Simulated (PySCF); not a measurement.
The scaffold CF3-X carries different groups X. Isolated molecules, 0 K electronic values unless said otherwise. Strings in code marks are SMILES.

The T1 excitation (TDA) from two functionals at the same geometries (B3LYP-D3(BJ)/def2-TZVP), both in PySCF: PBE-D3(BJ)/def2-TZVP and ωB97X-D3(BJ)/def2-TZVP. Excitations are Tamm–Dancoff values on a coarser integration grid. The basis has no diffuse functions, so Rydberg states are missing or too high.

```tsv
species	ωB97X-D3(BJ)/def2-TZVP (eV)
X = H (`FC(F)F`)	11.27
X = chloro	7.08
X = hydroxy (`OC(F)(F)F`)	9.02
X = selanyl	4.41
```

Q: What does PBE-D3(BJ)/def2-TZVP give for each?

A: 
- X = H (`FC(F)F`): 10.07
- X = chloro: 6.74
- X = hydroxy (`OC(F)(F)F`): 8.11
- X = selanyl: 4.23
Over these rows, drawn at random from the members with no instability flagged (it was tested for open shells, ions and some series alone), PBE minus ωB97X-D3(BJ): mean -0.66 eV, from -1.20 eV to -0.18 eV.
